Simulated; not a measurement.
Pulling on the Si1–Si2 bond in Si2H6 (SMILES [SiH3][SiH3]) (multiplicity 1 held, fragments rigid). Energies count from the point at 2.344 Å.
Geometry at that point (charge 0, multiplicity 1):
| atom | x (Å) | y (Å) | z (Å) |
|---|---|---|---|
| Si | -1.1682 | 0.0953 | -0.0150 |
| Si | 1.1682 | -0.0953 | 0.0150 |
| H | -1.7482 | -0.8430 | -1.0066 |
| H | -1.5671 | 1.4766 | -0.3797 |
| H | -1.7275 | -0.2222 | 1.3216 |
| H | 1.5671 | -1.4766 | 0.3797 |
| H | 1.7482 | 0.8430 | 1.0066 |
| H | 1.7275 | 0.2222 | -1.3216 |

R- and RO- levels are restricted; in cc, def2 and unpolarised 6-31G sets they are followed outwards from rest. U- levels take the lowest unrestricted solution at each point, which mixes spins at long bonds. Curves can end on different states.

The values were computed with an electronic-structure code. Values without a source in brackets are computed.

### Question
One of these levels gives 310.4 kJ/mol for the energy at R = 7.502 Å. Which one is it?
A) R-B3LYP/cc-pV(T+d)Z
B) R-HF/cc-pV(T+d)Z
C) R-PBE/cc-pV(T+d)Z
D) U-r2SCAN/cc-pV(T+d)Z

### Answer
D, U-r2SCAN/cc-pV(T+d)Z. The others give 644.7 (R-HF/cc-pV(T+d)Z), 405.0 (R-PBE/cc-pV(T+d)Z), 441.9 (R-B3LYP/cc-pV(T+d)Z)

Doubts at one or more of the structures used: a restricted determinant that unrestricted orbitals would lower (R-HF/cc-pV(T+d)Z, R-PBE/cc-pV(T+d)Z, R-B3LYP/cc-pV(T+d)Z); a spin-contaminated determinant (U-r2SCAN/cc-pV(T+d)Z).
